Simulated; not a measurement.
Breaking the Al1–H2 bond in AlH (multiplicity 1 held). Energies count from the point at 1.662 Å.


R- and RO- levels are restricted; in cc, def2 and unpolarised 6-31G sets they are followed outwards from rest. U- levels take the lowest unrestricted solution at each point, which mixes spins at long bonds. Full CI gives the lowest state of the spin. Levels need not reach the same state.

Cores are frozen in the correlated methods.

Run with an electronic-structure code (Gaussian basis) for Hartree–Fock, density functionals and correlated methods. Each number belongs to the level named beside it.

```
level                  energy at R = 6.648 Å (kcal/mol)
---------------------  --------------------------------
R-HF/cc-pV(T+d)Z                                 134.87
U-HF/cc-pV(T+d)Z                                  52.67
U-r2SCAN/cc-pV(T+d)Z                              69.60
R-B3LYP/cc-pV(T+d)Z                               99.00
U-MP2/cc-pV(T+d)Z                            (withheld)
U-CCSD/cc-pV(T+d)Z                                72.03
R-CCSD(T)/cc-pV(T+d)Z                             46.53
U-CCSD(T)/cc-pV(T+d)Z                             72.23
FCI/cc-pV(T+d)Z                                   72.24
```

The R-CCSD(T) value, 46.53 kcal/mol against 72.24 from full CI, is a failure of the method and not the bond's true energy: at this length a closed-shell reference is a poor start, and the perturbative triples overshoot, so the curve turns over.

Problem. What belongs in the gaps?

Solution. 
- U-MP2/cc-pV(T+d)Z, energy at R = 6.648 Å (kcal/mol): 66.35

Doubts at one or more of the structures used: a restricted determinant that unrestricted orbitals would lower (R-HF/cc-pV(T+d)Z, R-B3LYP/cc-pV(T+d)Z, R-CCSD(T)/cc-pV(T+d)Z); a spin-contaminated determinant (U-HF/cc-pV(T+d)Z, U-r2SCAN/cc-pV(T+d)Z, U-MP2/cc-pV(T+d)Z, U-CCSD/cc-pV(T+d)Z, U-CCSD(T)/cc-pV(T+d)Z); T1 above 0.05 (U-CCSD/cc-pV(T+d)Z, R-CCSD(T)/cc-pV(T+d)Z, U-CCSD(T)/cc-pV(T+d)Z); other coupled-cluster roots lie near (R-CCSD(T)/cc-pV(T+d)Z).

The program is a quantum-chemistry and plane-wave code.
